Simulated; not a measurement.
Reaction: C2H7O+ (SMILES C[OH+]C) → C2H7O+ (SMILES CC[OH2+])
Each species at its own B3LYP-D3(BJ)/def2-TZVP minimum.

Wanted: isomerisation energy (enthalpy at 298 K, B3LYP-D3(BJ) rigid-rotor harmonic-oscillator terms), in kcal/mol. Open shells are spin-unrestricted; no spin-orbit coupling. CBS(X,Y): correlation extrapolated as X^-3, Hartree-Fock from the larger set. A bracket is a step between two methods taken in the basis named. Functionals run without relativity, which enters their misses. Double hybrids freeze cores in their MP2 part. 'core' is core correlation in cc-pwCVTZ, 'X2C' scalar relativity in cc-pVTZ-DK, both at CCSD(T).

CCSD(T)/CBS(cc-pVTZ,cc-pVQZ) + [CCSDT(Q) - CCSD(T)]/cc-pVDZ + core + X2C gives -9.0 kcal/mol.

**Question.** How far off this value is PBE/def2-TZVPD, in which direction, and which of these levels come nearer: B3LYP/def2-TZVPD, PBE0/def2-TZVPD, wB97M-V/def2-TZVPD, B2PLYP/def2-TZVPD, CCSD(T)/CBS(cc-pVTZ,cc-pVQZ) + core + X2C?

**Answer.** PBE gives -9.8 kcal/mol, 0.8 kcal/mol below it. Differences of the others: B3LYP/def2-TZVPD 1.2; PBE0/def2-TZVPD -0.8; wB97M-V/def2-TZVPD -0.1; B2PLYP/def2-TZVPD 1.0; CCSD(T)/CBS(cc-pVTZ,cc-pVQZ) + core + X2C 0.0 kcal/mol. Nearer than PBE: wB97M-V/def2-TZVPD, CCSD(T)/CBS(cc-pVTZ,cc-pVQZ) + core + X2C.
